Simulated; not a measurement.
Pulling on the Li1–H2 bond in LiH (multiplicity 1 held). Energies count from the point at 1.591 Å.


U- levels take the lowest unrestricted solution at each point, which mixes spins at long bonds. With two correlated electrons CCSD equals full CI.

Correlated levels freeze the cores.

Codes used: the program. Values without a source in brackets are computed.

Question: Estimate the energy at R = 6.363 Å that U-wB97X-V/cc-pVTZ returns for this input.

Answer: 57.3 kcal/mol

Question: What energy at R = 6.363 Å does U-HF/cc-pVTZ give?

Answer: 34.0 kcal/mol

Question: Estimate the energy at R = 6.363 Å that U-CCSD(T)/cc-pVTZ returns for this input.

Answer: 56.3 kcal/mol

Doubts at one or more of the structures used: a spin-contaminated determinant (U-HF/cc-pVTZ, U-wB97X-V/cc-pVTZ, U-CCSD(T)/cc-pVTZ).
